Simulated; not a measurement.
# doublet [C3H6S2]+ at 6 levels

Aim: a comparison of 6 runs (UHF/STO-3G, UHF/def2-SVP, U-wB97X/def2-SVP, UB2PLYP/def2-SVP, UCAM-B3LYP/def2-SVP, UCCSD(T)/def2-SVP) of doublet [C3H6S2]+. 

Program for the calculation: unnamed code.

36 further runs of the same task are left out: 36 set aside as unsound or not needed. Runs told in other sessions of the task aren't counted.

## (1) The system as given

The species is [C3H6S2]+ (11 atoms), meant as a doublet with charge +1. As SMILES of the parent species, `C1CSCS1`. The shape is that of a PBE0-D4/def2-TZVP optimisation. This is one conformer, not always the lowest. That shape belongs to the parent species and isn't relaxed for this state.

Bond lengths: C1–C2 1.513 Å, C2–S3 1.813 Å, S3–C4 1.822 Å, C1–S5 1.801 Å, C4–S5 1.798 Å, C1–H6 1.092 Å, C1–H7 1.092 Å, C2–H8 1.093 Å, C2–H9 1.091 Å, C4–H10 1.090 Å, C4–H11 1.091 Å. Some angles: C1–C2–S3 108.3°, C2–C1–S5 107.1°, C2–S3–C4 97.3°, S3–C4–S5 109.6°, C1–S5–C4 93.9°, C1–C2–H8 111.4°, C1–C2–H9 110.7°, S3–C2–H8 107.4°, S3–C2–H9 109.8°, C2–C1–H6 111.7°.

## (2) The energy at UHF/STO-3G (run 1)

in.yaml reads:

```yaml
basis:
  gaussian: {orbitals: STO-3G}
crystal:
  periodic: [false, false, false]
  atoms:
    - {symbol: C, position_ang: [-0.884140, 0.667400, 0.338740]}
    - {symbol: C, position_ang: [-0.052770, -0.244590, 1.214210]}
    - {symbol: S, position_ang: [0.856960, -1.389600, 0.143020]}
    - {symbol: C, position_ang: [0.834790, -0.363800, -1.362210]}
    - {symbol: S, position_ang: [0.194950, 1.270030, -0.970780]}
    - {symbol: H, position_ang: [-1.248450, 1.536470, 0.891130]}
    - {symbol: H, position_ang: [-1.738290, 0.135820, -0.086800]}
    - {symbol: H, position_ang: [-0.681680, -0.845980, 1.875110]}
    - {symbol: H, position_ang: [0.648260, 0.334130, 1.817040]}
    - {symbol: H, position_ang: [1.849710, -0.244340, -1.742040]}
    - {symbol: H, position_ang: [0.220690, -0.855530, -2.117420]}
total_charge: 1
magnetization: {spin_polarized: true, initial_magnetization: 1}
hamiltonian: {xc: hf}
accuracy: high
output: {orbitals: {seedname: orbitals}}
```

The run is started by

```sh
$ dft run in.yaml --threads 1 --pin off --max-ram 3480MiB --events-out events.jsonl --progress --plain --runs-dir runs
```

The log of the run:

```text
Warning: RAYON_NUM_THREADS=1 ignored (pool sized by the plan → 1); use --threads N
Functional definition: HF
  name "HF"
  exchange = exact_x
  correlation = 0
856 factors; integrals over basis functions are off by at most 2.2e-8 eV
mean field evaluation 1: about -24539.6181 eV, gradient 1.1e1 eV
mean field evaluation 2: about -24539.8830 eV, gradient 1.1e1 eV
mean field evaluation 4: about -24541.1665 eV, gradient 2.2e0 eV
mean field evaluation 8: about -24540.9876 eV, gradient 1.2e0 eV
mean field evaluation 16: about -24541.8431 eV, gradient 2.5e-5 eV
mean field evaluation 32: about -24540.7419 eV, gradient 4.0e0 eV
mean field -24541.84313945 eV, -901.8961003159 hartree, gradient 1.3e-8 eV, S^2 0.759910; 1 other end points of the search recorded, 0 dependent functions left out
reference -24541.84313945 eV, -901.8961003159 hartree; 28, 27 occupied and 11, 12 virtual orbitals, 856 factors
Total energy: -24541.84313945 eV, -901.8961003159 hartree
```

It took 1.5 s on 1 thread of Arm Neoverse V1, shared host; peak memory 0.12 GiB.

## (3) The energy at UHF/def2-SVP (run 2)

job.yaml reads:

```yaml
crystal:
  periodic: [false, false, false]
  atoms:
    - symbol: C
      position_ang: [-0.884140, 0.667400, 0.338740]
    - symbol: C
      position_ang: [-0.052770, -0.244590, 1.214210]
    - symbol: S
      position_ang: [0.856960, -1.389600, 0.143020]
    - symbol: C
      position_ang: [0.834790, -0.363800, -1.362210]
    - symbol: S
      position_ang: [0.194950, 1.270030, -0.970780]
    - symbol: H
      position_ang: [-1.248450, 1.536470, 0.891130]
    - symbol: H
      position_ang: [-1.738290, 0.135820, -0.086800]
    - symbol: H
      position_ang: [-0.681680, -0.845980, 1.875110]
    - symbol: H
      position_ang: [0.648260, 0.334130, 1.817040]
    - symbol: H
      position_ang: [1.849710, -0.244340, -1.742040]
    - symbol: H
      position_ang: [0.220690, -0.855530, -2.117420]
basis:
  gaussian:
    orbitals: def2-SVP
total_charge: 1
magnetization:
  spin_polarized: true
  initial_magnetization: 1
hamiltonian:
  xc: hf
accuracy: high
output: {orbitals: {seedname: orbitals}}
```

The run is started by

```sh
$ dft run job.yaml --threads 1 --pin off --max-ram 3480MiB --events-out events.jsonl --progress --plain --runs-dir runs
```

The log of the run:

```text
Warning: RAYON_NUM_THREADS=1 ignored (pool sized by the plan → 1); use --threads N
[... 4 set-up lines as earlier in the session ...]
2573 factors; integrals over basis functions are off by at most 4.0e-9 eV
mean field evaluation 1: about -24800.1975 eV, gradient 2.1e1 eV
mean field evaluation 2: about -24800.2066 eV, gradient 2.1e1 eV
mean field evaluation 4: about -24803.0620 eV, gradient 3.5e0 eV
mean field evaluation 8: about -24803.6561 eV, gradient 6.5e-1 eV
mean field evaluation 16: about -24803.6767 eV, gradient 2.4e-8 eV
mean field evaluation 32: about -24800.9600 eV, gradient 8.5e-1 eV
mean field -24803.67666973 eV, -911.5183050766 hartree, gradient 1.4e-8 eV, S^2 0.763207; 1 other end points of the search recorded, 0 dependent functions left out
reference -24803.67666973 eV, -911.5183050766 hartree; 28, 27 occupied and 80, 81 virtual orbitals, 2573 factors
Total energy: -24803.67666973 eV, -911.5183050766 hartree
```

Run time: 16 s. Hardware: 1 thread of Arm Neoverse V1, shared host; peak memory 0.5 GiB.

Runs 3 to 4 aren't shown in full; the table further down has their settings and results.

## (4) A single-point energy at UCAM-B3LYP/def2-SVP (run 5)

molecule.yaml reads:

```yaml
basis:
  gaussian: {orbitals: def2-SVP}
crystal:
  periodic: [false, false, false]
  atoms:
    - {symbol: C, position_ang: [-0.884140, 0.667400, 0.338740]}
    - {symbol: C, position_ang: [-0.052770, -0.244590, 1.214210]}
    - {symbol: S, position_ang: [0.856960, -1.389600, 0.143020]}
    - {symbol: C, position_ang: [0.834790, -0.363800, -1.362210]}
    - {symbol: S, position_ang: [0.194950, 1.270030, -0.970780]}
    - {symbol: H, position_ang: [-1.248450, 1.536470, 0.891130]}
    - {symbol: H, position_ang: [-1.738290, 0.135820, -0.086800]}
    - {symbol: H, position_ang: [-0.681680, -0.845980, 1.875110]}
    - {symbol: H, position_ang: [0.648260, 0.334130, 1.817040]}
    - {symbol: H, position_ang: [1.849710, -0.244340, -1.742040]}
    - {symbol: H, position_ang: [0.220690, -0.855530, -2.117420]}
total_charge: 1
magnetization: {spin_polarized: true, initial_magnetization: 1}
hamiltonian: {xc: {name: CAM-B3LYP}}
accuracy: high
output: {orbitals: {seedname: orbitals}}
```

The run is started by

```sh
$ dft run molecule.yaml --threads 1 --pin off --max-ram 3480MiB --events-out events.jsonl --progress --plain --runs-dir runs
```

The log of the run (excerpt; [...] marks lines left out):

```text
Warning: RAYON_NUM_THREADS=1 ignored (pool sized by the plan → 1); use --threads N
Functional definition: CAM-B3LYP
  name "CAM-B3LYP"
[...]
2573 factors; integrals over basis functions are off by at most 4.0e-9 eV
466 factors; integrals over basis functions are off by at most 2.7e-9 eV
[...]
mean field -24860.12056937 eV, -913.5925801294 hartree, gradient 7.3e-8 eV, S^2 0.753796; 2 other end points of the search recorded, 0 dependent functions left out
reference -24860.12058857 eV, -913.5925808351 hartree; 28, 27 occupied and 80, 81 virtual orbitals, 2573 factors
Total energy: -24860.12058857 eV, -913.5925808351 hartree
```

It took 54 s on 1 thread of Arm Neoverse V1, shared host; peak memory 0.72 GiB.

## (5) A single-point energy at UCCSD(T)/def2-SVP (run 6)

input.yaml reads:

```yaml
crystal:
  periodic: [false, false, false]
  atoms:
    - {symbol: C, position_ang: [-0.884140, 0.667400, 0.338740]}
    - {symbol: C, position_ang: [-0.052770, -0.244590, 1.214210]}
    - {symbol: S, position_ang: [0.856960, -1.389600, 0.143020]}
    - {symbol: C, position_ang: [0.834790, -0.363800, -1.362210]}
    - {symbol: S, position_ang: [0.194950, 1.270030, -0.970780]}
    - {symbol: H, position_ang: [-1.248450, 1.536470, 0.891130]}
    - {symbol: H, position_ang: [-1.738290, 0.135820, -0.086800]}
    - {symbol: H, position_ang: [-0.681680, -0.845980, 1.875110]}
    - {symbol: H, position_ang: [0.648260, 0.334130, 1.817040]}
    - {symbol: H, position_ang: [1.849710, -0.244340, -1.742040]}
    - {symbol: H, position_ang: [0.220690, -0.855530, -2.117420]}
basis:
  gaussian:
    orbitals: def2-SVP
total_charge: 1
magnetization:
  spin_polarized: true
  initial_magnetization: 1
correlation:
  method: ccsd_t
  frozen_orbitals: {C: 1, H: 0, S: 5}
accuracy: high
scf:
  omitted_lower_state_checks: [cluster_reference, increment]
```

The run is started by

```sh
$ dft run input.yaml --threads 1 --pin off --max-ram 3480MiB --events-out events.jsonl --progress --plain --runs-dir runs
```

The log of the run:

```text
Warning: RAYON_NUM_THREADS=1 ignored (pool sized by the plan → 1); use --threads N
[... 12 lines left out ...]
13 core orbitals not correlated: weight in the atoms' cores, before any rotation towards them, 1.000 or more for the frozen orbitals, at most 0.000 for the correlated occupied ones
[... 34 lines left out ...]
Total energy: -24823.77278990 eV, -912.2568238712 hartree
Checks for a lower state left out: cluster_reference, increment
```

Run time: 4.4 min. Hardware: 1 thread of Arm Neoverse V1, shared host; peak memory 1.8 GiB.

## (6) All runs side by side

| run | level | frozen core orbitals | energy (Eh) | HOMO energy (eV) | LUMO energy (eV) | ⟨S²⟩ | wall time |
| --- | --- | --- | --- | --- | --- | --- | --- |
| 1 | UHF/STO-3G | – | -901.896100 | -12.54 | -3.82 | 0.760 | 1.5 s |
| 2 | UHF/def2-SVP | – | -911.518305 | -14.57 | -6.33 | 0.763 | 16 s |
| 3 | U-wB97X/def2-SVP | – | -913.613107 | -14.09 | -8.80 | 0.754 | 3.3 min |
| 4 | UB2PLYP/def2-SVP | 13 | -913.228342 | -12.72 | -9.32 | 0.757 | 38 s |
| 5 | UCAM-B3LYP/def2-SVP | – | -913.592581 | -13.06 | -9.69 | 0.754 | 54 s |
| 6 | UCCSD(T)/def2-SVP | 13 | -912.256824 | – | – | 0.763 | 4.4 min |

## (7) Results

```
                                           quantity          value
                                run 6: total energy  -912.25682 Eh
run 6: correlation energy (13 core orbitals frozen)     -738.5 mEh
                              run 6: (T) correction     -25.34 mEh
           run 6: ⟨S²⟩ of the reference determinant          0.763
                               run 6: T1 diagnostic          0.019
```

Totals of different functionals can't be ranked against each other. In run 1 the basis is minimal, so the values are rough. All runs together took 9.5 min, the longest 4.4 min.
